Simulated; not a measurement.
Cubic phases of H with oxygen, each at its own equilibrium volume: H (diamond, 3.41 Å³/atom, 62³ k-points), HO (rock salt, 5.01 Å³/atom, 55³ k-points), H2O3 (cubic X2O3 (oxygen-deficient fluorite), 6.19 Å³/atom, 28³ k-points), HO2 (fluorite, 6.37 Å³/atom, 44³ k-points), H2O5 (cubic X2O5, 7.38 Å³/atom, 23³ k-points).

Cubic X2O3: space group Pn-3m, simple cubic cell, positions in fractions of the edge: X (0.25 0.25 0.25), (0.75 0.75 0.25), (0.75 0.25 0.75), (0.25 0.75 0.75); O (0.5 0 0), (0 0.5 0), (0 0 0.5), (0.5 0.5 0), (0.5 0 0.5), (0 0.5 0.5). Cubic X2O5: space group Pn-3m, simple cubic cell, positions in fractions of the edge: X (0 0 0), (0.5 0.5 0), (0.5 0 0.5), (0 0.5 0.5); O (0.5 0 0), (0 0.5 0), (0 0 0.5), (0.5 0.5 0.5), (0.75 0.75 0.25), (0.75 0.25 0.75), (0.25 0.75 0.75), (0.75 0.25 0.25), (0.25 0.75 0.25), (0.25 0.25 0.75).

Method: PBE, plane waves, PAW datasets (generated soft set 1) (development build).

Settings: cutoff 420 eV; no spin polarisation; Fermi–Dirac smearing of 0.061 eV.

(1) Between H and H2O5, which of these phases are stable against splitting into two others of the list?

## Answers

(1) H2O3, HO2.

```tsv
phase	E − best mixture (meV/atom)	best mixture
HO	40	H + H2O3
H2O3	-241	HO + HO2
HO2	-80	H2O3 + H2O5
```

Only these cubic types compete here, and oxygen gas is not among them; real oxides often take other structures and magnetic states.

Model structures, not the usual forms at ambient conditions (metastable or hypothetical): H (diamond type), HO (rock salt type), H2O3 (cubic X2O3 (oxygen-deficient fluorite) type), HO2 (fluorite type), H2O5 (cubic X2O5 type).
